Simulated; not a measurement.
The input (input.yaml):

```yaml
crystal:
  periodic: [false, false, false]
  atoms:
    - { symbol: B, position_ang: [0.0, 0.0, 0.0] }
    - { symbol: C, position_ang: [0.0, 0.0, 1.95] }
    - { symbol: H, position_ang: [-0.9996, -0.3092, 2.3205] }
    - { symbol: H, position_ang: [0.7676, -0.7111, 2.3205] }
    - { symbol: H, position_ang: [0.232, 1.0203, 2.3205] }
    - { symbol: H, position_ang: [1.0305, 0.0, -0.595] }
    - { symbol: H, position_ang: [-1.0305, 0.0, -0.595] }
    - { symbol: H, position_ang: [-0.1908, -1.4011, 0.4698] }
    - { symbol: H, position_ang: [-0.1595, -1.1709, 1.3616] }
basis:
  gaussian: { orbitals: def2-TZVP }
hamiltonian:
  xc: revpbe
relax:
  f_tol: 0.15
  max_steps: 25
  restrain:
    - { distance: [0, 7], at: 1.19, k: 30.0 }
    - { distance: [8, 1], at: 1.11, k: 30.0 }
    - { distance: [0, 1], at: 2.8, k: 30.0 }
    - { distance: [8, 7], at: 1.86, k: 30.0 }
```

Command:

```bash
$ dft run input.yaml --threads 2 --pin off --max-ram 3072MiB --backend cpu --events-out ev --progress --plain --runs-dir out
```

Hardware: 2 threads of Arm Neoverse V2, with other jobs on the host.

**Question.** Roughly how long does this run take, and how much memory?

**Answer.** 9.6 s, with a peak of 0.14 GiB, for 9 ionic steps.
